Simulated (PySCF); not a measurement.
Assigning NMR signals

Numbering as in the mapped SMILES `[CH2:1]=[C:2]=[C:3]([CH3:4])[CH3:5]`. Each H is labelled by its parent atom.

No solvent model, single conformer, fast rotation and ring inversion assumed for equivalent nuclei, relativity neglected. GFN2-xTB structure; shielding tensors at PBE0/pcSseg-1 (GIAO); couplings computed with B3LYP/pcJ-1 (without the spin–dipole term); PySCF 2.14.

δ = σ(ref) − σ, references computed at the same level: 13C and 1H vs TMS.

Question: Assign these signals to the numbered atoms. 13C{1H} NMR (computed): δ 219.1, 100.2, 76.1, 23.2.

Answer: 
219.1 → C2, central carbon of an allene: the central sp carbon of an allene is among the most deshielded carbons of hydrocarbons
100.2 → C3, terminal carbon of a cumulated C=C=C unit
76.1 → C1, terminal carbon of a cumulated C=C=C unit
23.2 → C4/C5, allylic methyl carbon: aliphatic region, no heteroatom directly attached

Question: Assign these signals to the numbered atoms. 1H NMR (400 MHz, computed): δ 4.81 (sept, J = 3.9 Hz, 2H), 1.79 (t, J = 3.9 Hz, 6H).

Answer: 
4.81 → H(C1), hydrogen on a terminal carbon of a cumulated C=C=C unit: olefinic region
1.79 → H(C4)/H(C5), hydrogen on an allylic methyl carbon: allylic position

Multiplet labels drop couplings under 1 Hz and merge nearly equal ones. Shifts are as computed. Against solution values, carbons near 30 ppm lie about +3 ppm off and those near 130 ppm about +5 ppm. Of 1211 compounds with measured shifts, 218 miss one by over three times the rms of a fit or turn the order of signals round; such compounds aren't used in these exercises.

Wall-clock times with 13 atoms in the input: PBE0/pcSseg-1 NMR shielding, 9.5 s; B3LYP/pcJ-1 indirect spin-spin coupling, 18 s. They ran on one thread (processor not recorded). The times give a sense of scale, and aren't a controlled comparison.
